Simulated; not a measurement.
Mulliken charges of C4H5Cl (`CC1(Cl)C=C1`) from ωB97M-V/def2-TZVPP (PBE0-D4/def2-TZVP geometry).

```
atom   x (Å)   y (Å)   z (Å)  charge (e)
  C1  -0.587  -1.094  -0.382      -0.271
  C2   0.307  -0.062   0.245       0.053
 Cl3   1.533  -0.893   1.302      -0.181
  C4  -0.100   1.291   0.634      -0.137
  C5   0.710   1.203  -0.375      -0.138
  H6  -1.109  -1.670   0.384       0.113
  H7  -0.006  -1.790  -0.990       0.113
  H8  -1.325  -0.602  -1.019       0.088
  H9  -0.659   1.890   1.333       0.180
 H10   1.318   1.676  -1.129       0.180
```

Question: By hand: the dipole of these point charges (1 e Å = 4.8032 D).

Answer: Σ q r = (-0.310, 0.310, -0.276) e Å, of length 0.518 e Å = 2.49 D.

Question: How does the dipole of the full density compare? (Estimate.)

Answer: the program gave: (-0.314, 0.348, -0.283) e Å, 2.63 D; the point charges give 0.95 times that, at 3° from its direction.

Point charges leave out the atoms' own dipoles, such as those of lone pairs, and Mulliken's split depends on the basis, so the close match here is no proof of good charges.

Wall-clock times of runs on this molecule (10 atoms): PBE0-D4/def2-TZVPP single point, 3 s; B97M-V/def2-TZVPP single point, 6 s; wB97M-V/def2-TZVPP single point, 10 s; PBE0-D4/def2-TZVP relaxation, 21 s; PBE0-D4/def2-TZVP vibrational analysis, 2.4 min. They ran on 4 threads of virtual AMD Turin. The hosts were shared, and the program was a development build.
